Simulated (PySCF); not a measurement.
# C4H5F: core binding energies at several levels of theory

How much do the core binding energies of C4H5F (`CC1=C(F)C1`) depend on the level of theory, and what does each level cost?

The runs use PySCF 2.14.0, with density-fitted response routines of our own; the level of theory stands in each step. All values are computed, except where a source is named. Atoms count from 0, in the outputs and in this text.

### 1 The starting structure

10 atoms, charge 0, multiplicity 1; geometry from: GFN2-xTB. The atoms were then displaced at random by about 0.01 Å, so the start is not that level's minimum.

Bonds of the start (Å): C0–C1 1.49, C1–C2 1.31, C2–F3 1.29, C2–C4 1.49, C4–C1 1.53, C0–H5 1.07, C0–H6 1.11, C0–H7 1.08, C4–H8 1.11, C4–H9 1.07.

### 2 Geometry optimisation at PBE0-D3(BJ)/def2-SVP

Job settings and geometry (Å):

```
{"job": {"xc": "PBE0", "basis": "def2-SVP", "d3": "d3bj", "grid": 1, "shake": 0.01, "kind": "geom"}, "charge": 0, "multiplicity": 1}
C      1.504290     0.162650    -0.175300
C      0.017350     0.147050    -0.063390
C     -1.184590     0.650800    -0.178090
F     -1.933200     1.656870    -0.499040
C     -1.152190    -0.741950     0.350710
H      1.817630    -0.597290    -0.852640
H      1.823280     1.148640    -0.564470
H      1.954930     0.022210     0.790780
H     -1.338630    -0.907640     1.434560
H     -1.458430    -1.562270    -0.264180
```

On the command line:

```
OMP_NUM_THREADS=1 python probes_run.py task.json out
```

One launch serves the whole session: the jobs run in the order shown.

The log of the run:

```text
step   0  E = -254.70575137  max force = 0.033621
step   1  E = -254.70652389  max force = 0.029801
step   2  E = -254.70878040  max force = 0.011451
step   3  E = -254.70945681  max force = 0.004683
step   4  E = -254.70953436  max force = 0.003090
step   5  E = -254.70956618  max force = 0.001645
step   6  E = -254.70959364  max force = 0.001756
step   7  E = -254.70961350  max force = 0.001544
step   8  E = -254.70963381  max force = 0.001313
step   9  E = -254.70964599  max force = 0.000799
step  10  E = -254.70965217  max force = 0.001124
step  11  E = -254.70965320  max force = 0.000826
step  12  E = -254.70965284  max force = 0.000312
optimisation converged
```

It took 26 s on 1 thread of Arm Neoverse V2, shared host; peak memory 0.45 GiB.

Relaxation path:

| step | energy from step 0 (eV) | largest force component (eV/Å) |
| --- | --- | --- |
| 0 | 0.0000 | 1.7289 |
| 1 | -0.0210 | 1.5324 |
| 2 | -0.0824 | 0.5888 |
| 3 | -0.1008 | 0.2408 |
| 4 | -0.1029 | 0.1589 |
| 5 | -0.1038 | 0.0846 |
| 6 | -0.1046 | 0.0903 |
| 7 | -0.1051 | 0.0794 |
| 8 | -0.1056 | 0.0675 |
| 9 | -0.1060 | 0.0411 |
| 10 | -0.1061 | 0.0578 |
| 11 | -0.1062 | 0.0425 |
| 12 | -0.1062 | 0.0160 |

Close pairs (by a distance rule), those that changed most:

| bond | before (Å) | after (Å) | change (Å) |
| --- | --- | --- | --- |
| C0–H5 | 1.065 | 1.102 | +0.037 |
| C4–H9 | 1.070 | 1.104 | +0.034 |
| C0–H7 | 1.075 | 1.102 | +0.027 |
| C2–C4 | 1.490 | 1.465 | -0.025 |
| C0–C1 | 1.491 | 1.470 | -0.022 |
| C1–C4 | 1.526 | 1.546 | +0.020 |
| C1–C2 | 1.308 | 1.291 | -0.018 |
| C2–F3 | 1.294 | 1.310 | +0.015 |

The end geometry stands in the next job.

| at the end point | value |
| --- | --- |
| point group (found at 0.08 Å tolerance) | Cs |
| rotational constants (GHz, main isotopes) | 10.310, 3.686, 2.815 |
| dipole moment (D) | 1.58 |

### 3 X-ray photoelectron lines: SCAN, X2C

Job settings and geometry (Å):

```
{"job": {"kind": "xps"}, "charge": 0, "multiplicity": 1}
C      1.419274    -0.394076     0.330098
C      0.109178     0.139892    -0.067420
C     -0.712334     0.987978    -0.588462
F     -0.907556     2.125467    -1.207250
C     -1.402856    -0.180160    -0.035398
H      1.602939    -1.370978    -0.145660
H      2.231850     0.289863     0.046950
H      1.461176    -0.553365     1.419823
H     -1.949894    -0.107823     0.921114
H     -1.803623    -0.963372    -0.702701
```

Level: delta-SCF UKS SCAN, pcX-2 on the ionised atom, pcseg-1 elsewhere, spin-free X2C.

The log of the run:

```text
ground state, core basis on atom 0 (C), 126 functions
  cycle   1  E = -255.12482751  |g| = 4.72e-01
  cycle   2  E = -255.08063153  |g| = 6.32e-01
  cycle   3  E = -255.16644433  |g| = 1.80e-01
  cycle   4  E = -255.17453356  |g| = 4.86e-02
  cycle   5  E = -255.17496680  |g| = 1.96e-02
  cycle   6  E = -255.17503886  |g| = 4.98e-03
  cycle   7  E = -255.17504446  |g| = 1.31e-03
  cycle   8  E = -255.17504490  |g| = 5.45e-04
  cycle   9  E = -255.17504425  |g| = 7.81e-05
  E(ground) = -255.17836922 Eh
hole in C 1s of atom 0
  cycle   1  E = -243.91059291  |g| = 1.50e+00
  cycle   2  E = -243.02805474  |g| = 1.93e+00
  cycle   3  E = -244.26833940  |g| = 6.21e-01
  cycle   4  E = -244.36670377  |g| = 4.49e-01
  cycle   5  E = -244.46372853  |g| = 7.41e-02
  cycle   6  E = -244.46521392  |g| = 4.57e-02
  cycle   7  E = -244.46601437  |g| = 1.36e-02
  cycle   8  E = -244.46608530  |g| = 4.91e-03
  cycle   9  E = -244.46610225  |g| = 1.70e-03
  cycle  10  E = -244.46610723  |g| = 1.41e-03
  cycle  11  E = -244.46611036  |g| = 6.32e-04
  cycle  12  E = -244.46611223  |g| = 3.97e-04
  E(ion) = -244.46925621 Eh   <S^2> = 0.7691   hole on atom = 1.000   binding energy = 291.410 eV
ground state, core basis on atom 1 (C), 126 functions
  cycle   1  E = -255.18003912  |g| = 6.00e-02
  cycle   2  E = -255.17990652  |g| = 3.24e-02
  cycle   3  E = -255.17980139  |g| = 3.83e-02
  cycle   4  E = -255.18013735  |g| = 1.02e-02
  cycle   5  E = -255.18016287  |g| = 7.88e-04
  cycle   6  E = -255.18016360  |g| = 2.93e-04
  E(ground) = -255.18416565 Eh
hole in C 1s of atom 1
  cycle   1  E = -243.91423357  |g| = 1.52e+00
  cycle   2  E = -242.72330686  |g| = 2.16e+00
  cycle   3  E = -244.32615059  |g| = 6.33e-01
  cycle   4  E = -244.44127399  |g| = 3.62e-01
  cycle   5  E = -244.48572653  |g| = 1.11e-01
  cycle   6  E = -244.49012677  |g| = 3.71e-02
  cycle   7  E = -244.49076586  |g| = 1.39e-02
  cycle   8  E = -244.49089833  |g| = 7.73e-03
  cycle   9  E = -244.49095209  |g| = 3.40e-03
  cycle  10  E = -244.49098028  |g| = 2.26e-03
  cycle  11  E = -244.49098601  |g| = 8.56e-04
  cycle  12  E = -244.49098670  |g| = 2.41e-04
  E(ion) = -244.49468602 Eh   <S^2> = 0.8040   hole on atom = 1.000   binding energy = 290.876 eV
ground state, core basis on atom 2 (C), 126 functions
  cycle   1  E = -255.18335746  |g| = 5.92e-02
  cycle   2  E = -255.18307079  |g| = 4.05e-02
  cycle   3  E = -255.18290245  |g| = 4.81e-02
  cycle   4  E = -255.18343913  |g| = 5.42e-03
  cycle   5  E = -255.18344462  |g| = 1.01e-03
  cycle   6  E = -255.18344569  |g| = 2.97e-04
  E(ground) = -255.18740483 Eh
hole in C 1s of atom 2
  cycle   1  E = -243.85163513  |g| = 1.52e+00
  cycle   2  E = -242.36164991  |g| = 2.31e+00
  cycle   3  E = -244.26836370  |g| = 5.62e-01
  cycle   4  E = -244.30895095  |g| = 5.06e-01
  cycle   5  E = -244.41681595  |g| = 1.43e-01
  cycle   6  E = -244.42418101  |g| = 3.33e-02
  cycle   7  E = -244.42472577  |g| = 9.84e-03
  cycle   8  E = -244.42484303  |g| = 5.87e-03
  cycle   9  E = -244.42488988  |g| = 4.45e-03
  cycle  10  E = -244.42494006  |g| = 3.10e-03
  cycle  11  E = -244.42496214  |g| = 1.23e-03
  cycle  12  E = -244.42496606  |g| = 7.44e-04
  cycle  13  E = -244.42496585  |g| = 2.58e-04
  E(ion) = -244.42909543 Eh   <S^2> = 0.8141   hole on atom = 1.000   binding energy = 292.749 eV
ground state, core basis on atom 3 (F), 126 functions
  cycle   1  E = -255.22170246  |g| = 1.22e-01
  cycle   2  E = -255.21999747  |g| = 1.06e-01
  cycle   3  E = -255.22052050  |g| = 8.76e-02
  cycle   4  E = -255.22204687  |g| = 1.65e-02
  cycle   5  E = -255.22210499  |g| = 7.81e-04
  cycle   6  E = -255.22210542  |g| = 3.15e-04
  E(ground) = -255.22771122 Eh
hole in F 1s of atom 3
  cycle   1  E = -228.83354664  |g| = 2.58e+00
  cycle   2  E = -227.90722511  |g| = 2.53e+00
  cycle   3  E = -229.06014557  |g| = 1.09e+00
  cycle   4  E = -229.54572703  |g| = 6.14e-01
  cycle   5  E = -229.73113807  |g| = 8.27e-02
  cycle   6  E = -229.73227856  |g| = 6.27e-02
  cycle   7  E = -229.73431397  |g| = 9.45e-03
  cycle   8  E = -229.73436334  |g| = 3.38e-03
  cycle   9  E = -229.73437266  |g| = 1.60e-03
  cycle  10  E = -229.73438010  |g| = 1.35e-03
  cycle  11  E = -229.73439353  |g| = 1.19e-03
  cycle  12  E = -229.73441315  |g| = 8.93e-04
  cycle  13  E = -229.73442240  |g| = 5.93e-04
  cycle  14  E = -229.73442219  |g| = 3.30e-04
  E(ion) = -229.74600278 Eh   <S^2> = 0.7642   hole on atom = 1.000   binding energy = 693.393 eV
ground state, core basis on atom 4 (C), 126 functions
  cycle   1  E = -255.17675374  |g| = 1.01e-01
  cycle   2  E = -255.17388626  |g| = 1.54e-01
  cycle   3  E = -255.17768208  |g| = 2.82e-02
  cycle   4  E = -255.17771852  |g| = 2.41e-02
  cycle   5  E = -255.17786449  |g| = 2.30e-03
  cycle   6  E = -255.17786516  |g| = 4.47e-04
  E(ground) = -255.18102977 Eh
hole in C 1s of atom 4
  cycle   1  E = -243.91391479  |g| = 1.51e+00
  cycle   2  E = -243.03346152  |g| = 1.97e+00
  cycle   3  E = -244.40336219  |g| = 4.44e-01
  cycle   4  E = -244.44895908  |g| = 3.05e-01
  cycle   5  E = -244.47709169  |g| = 8.10e-02
  cycle   6  E = -244.47901579  |g| = 3.67e-02
  cycle   7  E = -244.47961378  |g| = 1.64e-02
  cycle   8  E = -244.47974724  |g| = 6.35e-03
  cycle   9  E = -244.47977643  |g| = 1.77e-03
  cycle  10  E = -244.47978273  |g| = 8.29e-04
  cycle  11  E = -244.47978372  |g| = 3.59e-04
  E(ion) = -244.48264727 Eh   <S^2> = 0.7753   hole on atom = 1.000   binding energy = 291.118 eV
```

Wall time 18 s (1 thread of Arm Neoverse V2, shared host); peak memory 0.48 GiB.

Binding energies by hole, beside the orbital energy of the ground state; the difference holds orbital relaxation and, for a density functional, its self-interaction error:

| hole | stands for | environment | ΔSCF (eV) | −ε (eV) | ⟨S²⟩ |
| --- | --- | --- | --- | --- | --- |
| C1s on C0 | C0 | allylic methyl carbon | 291.41 | 274.2 | 0.769 |
| C1s on C1 | C1 | fully substituted alkene carbon | 290.88 | 274.2 | 0.804 |
| C1s on C2 | C2 | fully substituted alkene carbon | 292.75 | 276.0 | 0.814 |
| F1s on F3 | F3 | vinylic fluorine | 693.39 | 667.7 | 0.764 |
| C1s on C4 | C4 | three-membered-ring carbon | 291.12 | 274.2 | 0.775 |

### 4 Core holes by ΔSCF: B3LYP, X2C

The job, as its differences from that of step 3:

```diff
@@ -1,2 +1,2 @@
-{"job": {"kind": "xps"}, "charge": 0, "multiplicity": 1}
+{"job": {"kind": "xps", "xc": "B3LYP"}, "charge": 0, "multiplicity": 1}
 C      1.419274    -0.394076     0.330098
```

Method: delta-SCF UKS B3LYP, pcX-2 on the ionised atom, pcseg-1 elsewhere, spin-free X2C.

The log of the run:

```text
ground state, core basis on atom 0 (C), 126 functions
  cycle   1  E = -255.24809015  |g| = 4.28e-01
  cycle   2  E = -255.22036239  |g| = 5.62e-01
  cycle   3  E = -255.28383122  |g| = 1.14e-01
  cycle   4  E = -255.28670248  |g| = 4.27e-02
  cycle   5  E = -255.28706437  |g| = 1.22e-02
  cycle   6  E = -255.28709169  |g| = 3.23e-03
  cycle   7  E = -255.28709468  |g| = 7.17e-04
  cycle   8  E = -255.28709465  |g| = 1.32e-04
  E(ground) = -255.28691757 Eh
hole in C 1s of atom 0
  cycle   1  E = -244.02616348  |g| = 1.51e+00
  cycle   2  E = -243.40281596  |g| = 1.79e+00
  cycle   3  E = -244.46953108  |g| = 4.65e-01
  cycle   4  E = -244.51472415  |g| = 3.51e-01
  cycle   5  E = -244.57295262  |g| = 3.90e-02
  cycle   6  E = -244.57347038  |g| = 2.12e-02
  cycle   7  E = -244.57366099  |g| = 5.71e-03
  cycle   8  E = -244.57367287  |g| = 1.50e-03
  cycle   9  E = -244.57367453  |g| = 5.66e-04
  cycle  10  E = -244.57367520  |g| = 4.20e-04
  E(ion) = -244.57353176 Eh   <S^2> = 0.7596   hole on atom = 1.000   binding energy = 291.526 eV
ground state, core basis on atom 1 (C), 126 functions
  cycle   1  E = -255.29150012  |g| = 4.43e-02
  cycle   2  E = -255.29139878  |g| = 2.78e-02
  cycle   3  E = -255.29143112  |g| = 2.53e-02
  cycle   4  E = -255.29157467  |g| = 5.33e-03
  cycle   5  E = -255.29158232  |g| = 3.92e-04
  E(ground) = -255.29129590 Eh
hole in C 1s of atom 1
  cycle   1  E = -244.02876786  |g| = 1.53e+00
  cycle   2  E = -243.05372163  |g| = 2.06e+00
  cycle   3  E = -244.49516661  |g| = 4.97e-01
  cycle   4  E = -244.56809647  |g| = 2.71e-01
  cycle   5  E = -244.59415060  |g| = 6.42e-02
  cycle   6  E = -244.59561798  |g| = 1.99e-02
  cycle   7  E = -244.59580620  |g| = 5.75e-03
  cycle   8  E = -244.59583559  |g| = 3.04e-03
  cycle   9  E = -244.59584934  |g| = 1.32e-03
  cycle  10  E = -244.59585537  |g| = 8.54e-04
  cycle  11  E = -244.59585582  |g| = 2.74e-04
  E(ion) = -244.59557296 Eh   <S^2> = 0.7735   hole on atom = 1.000   binding energy = 291.045 eV
ground state, core basis on atom 2 (C), 126 functions
  cycle   1  E = -255.29507385  |g| = 5.00e-02
  cycle   2  E = -255.29463406  |g| = 5.29e-02
  cycle   3  E = -255.29514123  |g| = 2.23e-02
  cycle   4  E = -255.29524941  |g| = 7.80e-03
  cycle   5  E = -255.29526058  |g| = 3.28e-04
  E(ground) = -255.29489211 Eh
hole in C 1s of atom 2
  cycle   1  E = -243.96768397  |g| = 1.52e+00
  cycle   2  E = -242.93821549  |g| = 2.11e+00
  cycle   3  E = -244.44876343  |g| = 4.29e-01
  cycle   4  E = -244.49634846  |g| = 2.75e-01
  cycle   5  E = -244.52875460  |g| = 9.52e-02
  cycle   6  E = -244.53192145  |g| = 2.06e-02
  cycle   7  E = -244.53212085  |g| = 4.56e-03
  cycle   8  E = -244.53215142  |g| = 3.19e-03
  cycle   9  E = -244.53216443  |g| = 1.43e-03
  cycle  10  E = -244.53217163  |g| = 5.92e-04
  cycle  11  E = -244.53217239  |g| = 1.85e-04
  E(ion) = -244.53178337 Eh   <S^2> = 0.7756   hole on atom = 1.000   binding energy = 292.879 eV
ground state, core basis on atom 3 (F), 126 functions
  cycle   1  E = -255.33921563  |g| = 8.59e-02
  cycle   2  E = -255.33879129  |g| = 6.66e-02
  cycle   3  E = -255.33917337  |g| = 4.19e-02
  cycle   4  E = -255.33943200  |g| = 7.92e-03
  cycle   5  E = -255.33944746  |g| = 5.73e-04
  cycle   6  E = -255.33944709  |g| = 1.45e-04
  E(ground) = -255.33927102 Eh
hole in F 1s of atom 3
  cycle   1  E = -228.96056436  |g| = 2.60e+00
  cycle   2  E = -228.33736338  |g| = 2.44e+00
  cycle   3  E = -229.43766101  |g| = 9.18e-01
  cycle   4  E = -229.72173476  |g| = 5.53e-01
  cycle   5  E = -229.86692354  |g| = 5.67e-02
  cycle   6  E = -229.86755095  |g| = 4.14e-02
  cycle   7  E = -229.86840615  |g| = 4.17e-03
  cycle   8  E = -229.86841403  |g| = 1.77e-03
  cycle   9  E = -229.86841598  |g| = 3.38e-04
  E(ion) = -229.86817268 Eh   <S^2> = 0.7555   hole on atom = 1.000   binding energy = 693.104 eV
ground state, core basis on atom 4 (C), 126 functions
  cycle   1  E = -255.28869147  |g| = 6.87e-02
  cycle   2  E = -255.28781297  |g| = 9.08e-02
  cycle   3  E = -255.28915906  |g| = 1.39e-02
  cycle   4  E = -255.28917205  |g| = 9.68e-03
  cycle   5  E = -255.28919738  |g| = 3.43e-04
  cycle   6  E = -255.28919712  |g| = 1.15e-04
  E(ground) = -255.28886900 Eh
hole in C 1s of atom 4
  cycle   1  E = -244.02828413  |g| = 1.51e+00
  cycle   2  E = -243.34166116  |g| = 1.88e+00
  cycle   3  E = -244.54022040  |g| = 3.43e-01
  cycle   4  E = -244.57326050  |g| = 1.97e-01
  cycle   5  E = -244.58535832  |g| = 4.42e-02
  cycle   6  E = -244.58601137  |g| = 1.38e-02
  cycle   7  E = -244.58610573  |g| = 4.60e-03
  cycle   8  E = -244.58611544  |g| = 2.28e-03
  cycle   9  E = -244.58611931  |g| = 4.90e-04
  E(ion) = -244.58576534 Eh   <S^2> = 0.7615   hole on atom = 1.000   binding energy = 291.246 eV
```

Run time: 17 s. Hardware: 1 thread of Arm Neoverse V2, shared host; peak memory 0.52 GiB.

Binding energies by hole, beside the orbital energy of the ground state; the difference holds orbital relaxation and, for a density functional, its self-interaction error:

| hole | stands for | environment | ΔSCF (eV) | −ε (eV) | ⟨S²⟩ |
| --- | --- | --- | --- | --- | --- |
| C1s on C0 | C0 | allylic methyl carbon | 291.53 | 277.5 | 0.760 |
| C1s on C1 | C1 | fully substituted alkene carbon | 291.05 | 277.6 | 0.773 |
| C1s on C2 | C2 | fully substituted alkene carbon | 292.88 | 279.3 | 0.776 |
| F1s on F3 | F3 | vinylic fluorine | 693.10 | 673.1 | 0.756 |
| C1s on C4 | C4 | three-membered-ring carbon | 291.25 | 277.5 | 0.762 |

### 5 X-ray photoelectron lines: PBE0, X2C

The job, as its differences from that of step 4:

```diff
@@ -1,2 +1,2 @@
-{"job": {"kind": "xps", "xc": "B3LYP"}, "charge": 0, "multiplicity": 1}
+{"job": {"kind": "xps", "xc": "PBE0"}, "charge": 0, "multiplicity": 1}
 C      1.419274    -0.394076     0.330098
```

Level: delta-SCF UKS PBE0, pcX-2 on the ionised atom, pcseg-1 elsewhere, spin-free X2C.

The log of the run:

```text
ground state, core basis on atom 0 (C), 126 functions
  cycle   1  E = -254.96542588  |g| = 3.88e-01
  cycle   2  E = -254.94996236  |g| = 4.76e-01
  cycle   3  E = -254.99478013  |g| = 9.51e-02
  cycle   4  E = -254.99674430  |g| = 3.77e-02
  cycle   5  E = -254.99702927  |g| = 9.64e-03
  cycle   6  E = -254.99704706  |g| = 2.77e-03
  cycle   7  E = -254.99704895  |g| = 5.36e-04
  cycle   8  E = -254.99704810  |g| = 1.29e-04
  E(ground) = -254.99688319 Eh
hole in C 1s of atom 0
  cycle   1  E = -243.75808745  |g| = 1.51e+00
  cycle   2  E = -243.30236188  |g| = 1.65e+00
  cycle   3  E = -244.21737439  |g| = 4.27e-01
  cycle   4  E = -244.26145873  |g| = 3.01e-01
  cycle   5  E = -244.30403561  |g| = 3.21e-02
  cycle   6  E = -244.30441391  |g| = 1.62e-02
  cycle   7  E = -244.30452882  |g| = 4.62e-03
  cycle   8  E = -244.30453837  |g| = 1.54e-03
  cycle   9  E = -244.30454105  |g| = 5.67e-04
  cycle  10  E = -244.30454143  |g| = 3.90e-04
  E(ion) = -244.30440993 Eh   <S^2> = 0.7626   hole on atom = 1.000   binding energy = 290.957 eV
ground state, core basis on atom 1 (C), 126 functions
  cycle   1  E = -255.00266255  |g| = 6.03e-02
  cycle   2  E = -255.00261901  |g| = 2.34e-02
  cycle   3  E = -255.00258949  |g| = 2.62e-02
  cycle   4  E = -255.00274052  |g| = 5.17e-03
  cycle   5  E = -255.00274744  |g| = 3.74e-04
  E(ground) = -255.00247943 Eh
hole in C 1s of atom 1
  cycle   1  E = -243.75893244  |g| = 1.53e+00
  cycle   2  E = -242.95913585  |g| = 1.93e+00
  cycle   3  E = -244.23408766  |g| = 4.70e-01
  cycle   4  E = -244.30497023  |g| = 2.28e-01
  cycle   5  E = -244.32399746  |g| = 5.26e-02
  cycle   6  E = -244.32503541  |g| = 1.62e-02
  cycle   7  E = -244.32518189  |g| = 5.68e-03
  cycle   8  E = -244.32522659  |g| = 3.46e-03
  cycle   9  E = -244.32525154  |g| = 1.63e-03
  cycle  10  E = -244.32526115  |g| = 8.78e-04
  cycle  11  E = -244.32526160  |g| = 2.89e-04
  E(ion) = -244.32498928 Eh   <S^2> = 0.7839   hole on atom = 1.000   binding energy = 290.549 eV
ground state, core basis on atom 2 (C), 126 functions
  cycle   1  E = -255.00603666  |g| = 6.55e-02
  cycle   2  E = -255.00557019  |g| = 5.48e-02
  cycle   3  E = -255.00600543  |g| = 3.30e-02
  cycle   4  E = -255.00625893  |g| = 6.17e-03
  cycle   5  E = -255.00626466  |g| = 2.64e-04
  E(ground) = -255.00594095 Eh
hole in C 1s of atom 2
  cycle   1  E = -243.69879253  |g| = 1.52e+00
  cycle   2  E = -242.86347201  |g| = 1.97e+00
  cycle   3  E = -244.18682324  |g| = 4.11e-01
  cycle   4  E = -244.23817961  |g| = 2.26e-01
  cycle   5  E = -244.26008857  |g| = 8.01e-02
  cycle   6  E = -244.26242017  |g| = 1.81e-02
  cycle   7  E = -244.26259897  |g| = 5.07e-03
  cycle   8  E = -244.26265613  |g| = 3.66e-03
  cycle   9  E = -244.26268188  |g| = 1.86e-03
  cycle  10  E = -244.26269513  |g| = 6.96e-04
  cycle  11  E = -244.26269539  |g| = 2.24e-04
  E(ion) = -244.26234601 Eh   <S^2> = 0.7877   hole on atom = 1.000   binding energy = 292.348 eV
ground state, core basis on atom 3 (F), 126 functions
  cycle   1  E = -255.04998821  |g| = 1.12e-01
  cycle   2  E = -255.04971804  |g| = 5.81e-02
  cycle   3  E = -255.04982778  |g| = 5.17e-02
  cycle   4  E = -255.05021689  |g| = 4.82e-03
  cycle   5  E = -255.05022158  |g| = 8.48e-04
  cycle   6  E = -255.05022169  |g| = 1.75e-04
  E(ground) = -255.05009683 Eh
hole in F 1s of atom 3
  cycle   1  E = -228.68893689  |g| = 2.60e+00
  cycle   2  E = -228.25716479  |g| = 2.30e+00
  cycle   3  E = -229.25375992  |g| = 8.33e-01
  cycle   4  E = -229.48366660  |g| = 4.93e-01
  cycle   5  E = -229.59840243  |g| = 4.84e-02
  cycle   6  E = -229.59899930  |g| = 3.20e-02
  cycle   7  E = -229.59950651  |g| = 3.26e-03
  cycle   8  E = -229.59951273  |g| = 1.45e-03
  cycle   9  E = -229.59951444  |g| = 3.62e-04
  E(ion) = -229.59933063 Eh   <S^2> = 0.7563   hole on atom = 1.000   binding energy = 692.551 eV
ground state, core basis on atom 4 (C), 126 functions
  cycle   1  E = -254.99898022  |g| = 9.08e-02
  cycle   2  E = -254.99787644  |g| = 1.07e-01
  cycle   3  E = -254.99971824  |g| = 1.90e-02
  cycle   4  E = -254.99976069  |g| = 1.07e-02
  cycle   5  E = -254.99978900  |g| = 5.47e-04
  cycle   6  E = -254.99978900  |g| = 1.35e-04
  E(ground) = -254.99949014 Eh
hole in C 1s of atom 4
  cycle   1  E = -243.75960443  |g| = 1.51e+00
  cycle   2  E = -243.23533763  |g| = 1.74e+00
  cycle   3  E = -244.27409417  |g| = 3.25e-01
  cycle   4  E = -244.30711265  |g| = 1.63e-01
  cycle   5  E = -244.31553856  |g| = 3.75e-02
  cycle   6  E = -244.31601935  |g| = 1.10e-02
  cycle   7  E = -244.31608347  |g| = 3.43e-03
  cycle   8  E = -244.31608928  |g| = 2.53e-03
  cycle   9  E = -244.31609453  |g| = 5.75e-04
  cycle  10  E = -244.31609442  |g| = 1.25e-04
  E(ion) = -244.31577175 Eh   <S^2> = 0.7656   hole on atom = 1.000   binding energy = 290.719 eV
```

Wall time 18 s (1 thread of Arm Neoverse V2, shared host); peak memory 0.52 GiB.

Binding energies by hole, beside the orbital energy of the ground state; the difference holds orbital relaxation and, for a density functional, its self-interaction error:

| hole | stands for | environment | ΔSCF (eV) | −ε (eV) | ⟨S²⟩ |
| --- | --- | --- | --- | --- | --- |
| C1s on C0 | C0 | allylic methyl carbon | 290.96 | 278.9 | 0.763 |
| C1s on C1 | C1 | fully substituted alkene carbon | 290.55 | 279.0 | 0.784 |
| C1s on C2 | C2 | fully substituted alkene carbon | 292.35 | 280.7 | 0.788 |
| F1s on F3 | F3 | vinylic fluorine | 692.55 | 675.5 | 0.756 |
| C1s on C4 | C4 | three-membered-ring carbon | 290.72 | 278.9 | 0.766 |

(Continued in part 2 of 3.)
